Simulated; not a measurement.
Species: C$_{3}$H$_{7}$ (charge 0, doublet). SMILES: CC[CH2]
Geometry from a B3LYP-D3(BJ)/def2-TZVP optimisation:
```xyz
10

C      0.0021     0.1108     0.5655
C      0.0077     1.2936    -0.3331
C     -0.0086    -1.2298    -0.1990
H     -0.8754     0.1418     1.2188
H      0.8812     0.1312     1.2165
H     -0.0146    -2.0711     0.4978
H      0.9356     1.6982    -0.7148
H     -0.9144     1.6801    -0.7468
H     -0.8918    -1.3071    -0.8353
H      0.8722    -1.3206    -0.8368
```
Charge 0, spin multiplicity 2.

Wanted: enthalpy of formation at 298 K, in kcal/mol. Set-up: UHF or UKS for open shells; spin-orbit terms left out; dispersion terms only where a functional's name holds one; six Cartesian d functions in 6-31G* and its kin unless marked 5d; non-relativistic; frozen cores in correlated levels. Basis-set limits of correlation are two-point, X^-3; Hartree-Fock from the larger set. [CCSD(T)-MP2]/basis is that difference in the basis named. First-principles rows: single points at B3LYP-D3(BJ) geometries, with unscaled harmonic terms from B3LYP/6-31G* at its own minima, enthalpies of formation by atomisation with measured atoms.

```json
[
 {"species": "[CH2]CC", "coefficient": "+1", "E at B3LYP/6-31G*, Eh": "-118.47096", "E at wB97X-V/def2-TZVPD, Eh": "-118.47280", "H(298 K) - E, kcal/mol": "59.53"},
 {"species": "C atom", "coefficient": "-3", "E at B3LYP/6-31G*, Eh": "-37.84628", "E at wB97X-V/def2-TZVPD, Eh": "-37.84665", "H(298 K) - E, kcal/mol": "-"},
 {"species": "H atom", "coefficient": "-7", "E at B3LYP/6-31G*, Eh": "-0.50027", "E at wB97X-V/def2-TZVPD, Eh": "-0.50049", "H(298 K) - E, kcal/mol": "-"}
]
```

The atoms take no thermal term, since their enthalpies of formation at 0 K are used: the result is the sum of coefficient times E, plus the molecule's thermal term, plus number times (enthalpy of formation minus H(298) - H(0)) over the atoms. Measured values of the atoms (G2/97 table in ASE), kcal/mol:

```
atom  number  enthalpy of formation of the gas at 0 K  H(298) - H(0) of the element's standard state
----  ------  ---------------------------------------  ---------------------------------------------
C          3                                   169.98                                           0.25
H          7                                    51.63                                           1.01
```

Coupled cluster is a level with limits of its own, used here on species with T1 under 0.025 (0.045 for open shells) and stable references: RI-MP2/CBS(cc-pVTZ,cc-pVQZ)+[CCSD(T)-MP2]/cc-pVTZ. Value to compare with, RI-MP2/CBS(cc-pVTZ,cc-pVQZ)+[CCSD(T)-MP2]/cc-pVTZ: 26.1 kcal/mol. 1 Eh = 627.5095 kcal/mol.

### Question
Compute it at each level from the table, and compare with RI-MP2/CBS(cc-pVTZ,cc-pVQZ)+[CCSD(T)-MP2]/cc-pVTZ.

### Answer

- B3LYP/6-31G*: the sum of coefficient times E is -1.43023 Eh, or -897.48 kcal/mol; the thermal terms add 59.53; the atoms' measured terms add 863.53. Result: 25.6 kcal/mol. Its difference against RI-MP2/CBS(cc-pVTZ,cc-pVQZ)+[CCSD(T)-MP2]/cc-pVTZ is -0.5 kcal/mol.
- wB97X-V/def2-TZVPD: the sum of coefficient times E is -1.42942 Eh, or -896.97 kcal/mol; the thermal terms add 59.53; the atoms' measured terms add 863.53. Result: 26.1 kcal/mol. Its difference against RI-MP2/CBS(cc-pVTZ,cc-pVQZ)+[CCSD(T)-MP2]/cc-pVTZ is 0.0 kcal/mol.
